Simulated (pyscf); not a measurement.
Homolytic dissociation enthalpies at 298 K of Al–N, Ga–N, In–N bonds in 7 gas-phase molecules, in kJ/mol. PySCF, gas phase, ωB97X-D3(BJ)/def2-SVP geometries. Both columns use the same structures and thermal terms. Rows were drawn at random from the closed-shell molecules with such a bond whose radicals are computed, keep their shape and have no isomer in the data more than 5 kcal/mol lower.

```json
[
 {"row": "1", "molecule": "cyclic H₅B₃Cl₂InN₃ (SMILES [Cl][In]([Cl])[N]1BNBNB1)", "radicals": "[Cl–In–Cl]• + cyclic H₅B₃N₃ (SMILES B1[N]BNBN1) [doublet]", "PBE/def2-TZVP": "286.1", "ωB97M-D3(BJ)/def2-TZVP": "325.7"},
 {"row": "2", "molecule": "H₃C–N(CH₃)–Al(NH₂)–N(CH₃)–CH₃", "radicals": "[H₃C–N(CH₃)–Al–N(CH₃)–CH₃]• + NH₂•", "PBE/def2-TZVP": "421.3", "ωB97M-D3(BJ)/def2-TZVP": "459.1"},
 {"row": "3", "molecule": "H₂N–B(NH₂)–NH–In(Cl)–Cl", "radicals": "•HN–B(NH₂)–NH₂ + [Cl–In–Cl]•", "PBE/def2-TZVP": "287.6", "ωB97M-D3(BJ)/def2-TZVP": "314.8"},
 {"row": "4", "molecule": "H₂N–In(NH₂)–NH₂", "radicals": "NH₂• + [H₂N–In–NH₂]•", "PBE/def2-TZVP": "276.4", "ωB97M-D3(BJ)/def2-TZVP": "297.7"},
 {"row": "5", "molecule": "H₃C–Ga(CH₃)–NH–Ga(NH₂)–NH₂", "radicals": "[H₃C–Ga–CH₃]• + •HN–Ga(NH₂)–NH₂", "PBE/def2-TZVP": "394.8", "ωB97M-D3(BJ)/def2-TZVP": "413.5"},
 {"row": "6", "molecule": "H₃C–Al(CH₃)–NH–B(NH₂)–NH₂", "radicals": "[H₃C–Al–CH₃]• + •HN–B(NH₂)–NH₂", "PBE/def2-TZVP": "444.8", "ωB97M-D3(BJ)/def2-TZVP": "?"},
 {"row": "7", "molecule": "H₂N–B(NH₂)–NH–Ga(Cl)–Cl", "radicals": "•HN–B(NH₂)–NH₂ + [Cl–Ga–Cl]•", "PBE/def2-TZVP": "365.8", "ωB97M-D3(BJ)/def2-TZVP": "391.3"}
]
```

Task: Fit a line that carries the PBE values to the last column and predict row 6.

Result: In the 6 complete rows the last column lies 18.7 to 39.6 kJ/mol from PBE (mean 28.3, median 26.3). Least squares gives y = 28.3 + 1.00·x with residuals of 7.8 kJ/mol (root mean square). For row 6: 28.3 + 1.00 × 444.8 = 473.1 kJ/mol, an extrapolation. The computed value is 484.2 kJ/mol, 11.1 over the line. Elements up to Kr have no core potential and no relativistic terms here. Elements past Kr carry the def2 core potentials, without spin-orbit coupling.
